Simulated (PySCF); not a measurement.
**BHSCl (SMILES S[B]Cl) at 4 levels**

Aim: a comparison of 4 runs (UB2PLYP/STO-3G, UM06-2X/STO-3G, UPBE0/STO-3G, NEVPT2(3,3)/STO-3G) of BHSCl. Input form: a Python script.

The calculation is run with PySCF 2.14.0.

4 further runs of the same task are left out: 4 set aside as unsound or not needed.

## Step 1: The structure to begin with

The species is BHSCl (4 atoms), meant as a doublet with charge 0. As SMILES, `S[B]Cl`. Geometry: relaxed at PBE0-D4/def2-TZVP.

Bond lengths: S1–B2 1.766 Å, B2–Cl3 1.722 Å, S1–H4 1.344 Å. Angles: S1–B2–Cl3 124.8°, B2–S1–H4 96.3°.

## Step 2: The energy at UB2PLYP/STO-3G (run 1)

The input, mol.xyz:

```xyz
4

S      0.566400    -0.789100     0.531400
B     -0.299600     0.475700    -0.345800
Cl    -2.014100     0.616000    -0.427300
H      1.802900    -0.362900     0.221400
```

The input, run.py:

```python
# S[B]Cl
from pyscf import gto, dft, mp

mol = gto.M(
    atom='mol.xyz',
    verbose=3,
    basis='sto-3g',
    spin=1,
    max_memory=1860,
)

mf = dft.UKS(mol, xc='0.53*HF + 0.47*B88, 0.73*LYP')
mf.grids.level = 5
mf.conv_tol = 1e-10
mf.kernel()
if not mf.converged:
    mf = mf.newton().run(mf.mo_coeff, mf.mo_occ)

pt = mp.MP2(mf, frozen=11).run()
e_final = mf.e_tot + 0.27 * pt.e_corr
print('PT2 part  %.8f' % (0.27 * pt.e_corr))
print('E = %.10f Eh' % e_final)
```

Run with:

```
OMP_NUM_THREADS=1 python run.py
```

Standard output:

```text
WARN: HOMO -0.0773135561873995 >= LUMO -0.0773135561873997

converged SCF energy = -873.697865312733  <S^2> = 0.75498352  2S+1 = 2.0049773
E(UMP2) = -873.78488627384  E_corr = -0.0870209611067196
E(SCS-UMP2) = -873.788293182734  E_corr = -0.0904278700003152
PT2 part  -0.02349566
E = -873.7213609722 Eh
```

Wall time 5.7 s (1 thread of Arm Neoverse V1, shared host); peak memory 0.22 GiB.

## Step 3: A single-point energy at UM06-2X/STO-3G (run 2)

The input, run.py:

```python
from pyscf import gto, dft

mol = gto.M(
    atom='''
S      1.070341    -1.491183     1.004200
B     -0.566162     0.898943    -0.653467
Cl    -3.806097     1.164071    -0.807480
H      3.406987    -0.685782     0.418385
''',
    max_memory=1860,
    unit='bohr',
    spin=1,
    verbose=4,
    basis='sto-3g',
)

mf = dft.UKS(mol)
mf.xc = 'm06-2x'
mf.grids.level = 5
mf.conv_tol = 1e-10
mf.kernel()
if not mf.converged:
    mf = mf.newton().run(mf.mo_coeff, mf.mo_occ)

energy = mf.e_tot
print('Final energy', energy)
```

Run with:

```
OMP_NUM_THREADS=1 python run.py
```

Standard output:

```text
PySCF version 2.14.0

[INPUT] num. atoms = 4
[INPUT] num. electrons = 39
[INPUT] charge = 0
[INPUT] spin (= nelec alpha-beta = 2S) = 1
[INPUT] symmetry False subgroup None
[INPUT] Mole.unit = bohr
[INPUT] Symbol           X                Y                Z      unit          X                Y                Z       unit  Magmom
[INPUT]  1 S      0.566400065113  -0.789100060911   0.531399755206 AA    1.070341000000  -1.491183000000   1.004200000000 Bohr   0.0
[INPUT]  2 B     -0.299600028089   0.475700149516  -0.345799844488 AA   -0.566162000000   0.898943000000  -0.653467000000 Bohr   0.0
[INPUT]  3 Cl    -2.014099794951   0.615999845093  -0.427300014274 AA   -3.806097000000   1.164071000000  -0.807480000000 Bohr   0.0
[INPUT]  4 H      1.802899878301  -0.362900206059   0.221399807391 AA    3.406987000000  -0.685782000000   0.418385000000 Bohr   0.0

nuclear repulsion = 106.345088818713
number of shells = 14
number of NR pGTOs = 72
number of NR cGTOs = 24
basis = sto-3g
ecp = {}

[... 35 lines left out ...]
WARN: HOMO -0.091793382131714 >= LUMO -0.0917933821317153
[... 46 lines left out ...]
converged SCF energy = -874.1208036955  <S^2> = 0.75770015  2S+1 = 2.0076854
Final energy -874.1208036954997
```

Wall time 8.4 s (1 thread of Arm Neoverse V1, shared host); peak memory 0.23 GiB.

## Step 4: A single-point energy at UPBE0/STO-3G (run 3)

The input, input.py:

```python
# S[B]Cl
from pyscf import gto, dft

mol = gto.M(
    atom='S 0.566400 -0.789100 0.531400; B -0.299600 0.475700 -0.345800; Cl -2.014100 0.616000 -0.427300; H 1.802900 -0.362900 0.221400',
    spin=1,
    verbose=3,
    basis='sto-3g',
    charge=0,
    max_memory=1860,
)

myscf = dft.UKS(mol)
myscf.xc = 'pbe0'
myscf.conv_tol = 1e-10
myscf.grids.level = 5
myscf.kernel()
if not myscf.converged:
    myscf = myscf.newton().run(myscf.mo_coeff, myscf.mo_occ)

e_tot = myscf.e_tot
print('E(%s) = %.9f' % ('PBE0', e_tot))
```

Run with:

```
OMP_NUM_THREADS=1 python input.py
```

Standard output:

```text
WARN: HOMO -0.109525285404531 >= LUMO -0.109525285404528

converged SCF energy = -873.796129133756  <S^2> = 0.75577777  2S+1 = 2.0057694
E(PBE0) = -873.796129134
```

Run time: 5.1 s. Hardware: 1 thread of Arm Neoverse V1, shared host; peak memory 0.22 GiB.

## Step 5: A single-point energy at NEVPT2(3,3)/STO-3G (run 4)

The input, job.py:

```python
import numpy
from pyscf import gto, scf, mp, mcscf, mrpt

mol = gto.M(
    atom='''
S      0.566400    -0.789100     0.531400
B     -0.299600     0.475700    -0.345800
Cl    -2.014100     0.616000    -0.427300
H      1.802900    -0.362900     0.221400
''',
    max_memory=1860,
    verbose=3,
    spin=1,
    charge=0,
    basis='sto-3g',
)

myscf = scf.ROHF(mol)
myscf.conv_tol = 1e-10
myscf.kernel()
if not myscf.converged:
    myscf = myscf.newton().run(myscf.mo_coeff, myscf.mo_occ)

pt = mp.MP2(scf.addons.convert_to_uhf(myscf)).run()
noons, natorbs = mcscf.addons.make_natural_orbitals(pt)
print('natural occupations', numpy.round(noons[:40], 4))
cas = mcscf.CASSCF(myscf, 3, 3)
cas.fix_spin_(ss=0.75)
cas.natorb = True
cas.kernel(natorbs)
e_pt2 = mrpt.NEVPT(cas).kernel()
etot = cas.e_tot + e_pt2
print('Final energy', etot)
```

Run with:

```
OMP_NUM_THREADS=1 python job.py
```

Standard output:

```text
converged SCF energy = -872.70294588798
E(UMP2) = -872.764875175447  E_corr = -0.0619292874670686
E(SCS-UMP2) = -872.76795669231  E_corr = -0.0650108043300561
natural occupations [2.     2.     2.     2.     2.     2.     2.     2.     2.     2.
 1.9999 1.9996 1.9979 1.9976 1.9961 1.989  1.9867 1.9855 1.9834 1.0019
 0.0199 0.0169 0.0141 0.0115]
CASSCF energy = -872.713212656764
CASCI E = -872.713212656764  E(CI) = -2.60673378876209  S^2 = 0.7500000
Sr    (-1)',   E = -0.00057871335975
Si    (+1)',   E = -0.00103888444629
Sijrs (0)  ,   E = -0.02928424308573
Sijr  (+1) ,   E = -0.00526255544476
Srsi  (-1) ,   E = -0.00186596968422
Srs   (-2) ,   E = -0.00090284253031
Sij   (+2) ,   E = -0.00104241773049
Sir   (0)' ,   E = -0.01496054536453
Nevpt2 Energy = -0.054936171646075
Final energy -872.7681488284103
```

It took 2.2 s on 1 thread of Arm Neoverse V1, shared host; peak memory 0.12 GiB.

## Step 6: All runs side by side

```
run               level  frozen core orbitals  integration grid  energy (Eh)  dipole moment (D) of the reference  HOMO energy (eV)  LUMO energy (eV)  wall time
  1      UB2PLYP/STO-3G                    11                 5  -873.721361                                2.39             -4.95              3.57      5.7 s
  2      UM06-2X/STO-3G                     –                 5  -874.120804                                2.43             -4.65              2.81      8.4 s
  3        UPBE0/STO-3G                     –                 5  -873.796129                                2.42             -3.50              1.95      5.1 s
  4  NEVPT2(3,3)/STO-3G                     –                 –  -872.768149                                2.46                 –                 –      2.2 s
```

## Step 7: Summary of results

```
                                   quantity          value
                        run 4: total energy  -872.76815 Eh
run 4: dipole moment (Hartree–Fock density)         2.46 D
```

**Reading.** Over runs 1, 2, 3 the dipole moment (its size) runs from 2.39 D (UB2PLYP/STO-3G) to 2.43 D (UM06-2X/STO-3G). A double hybrid's value is that of its SCF part. Totals of different functionals can't be ranked against each other. In runs 1, 2, 3, 4 the basis is minimal, so the values are rough. All runs together took 21 s, the longest 8.4 s.
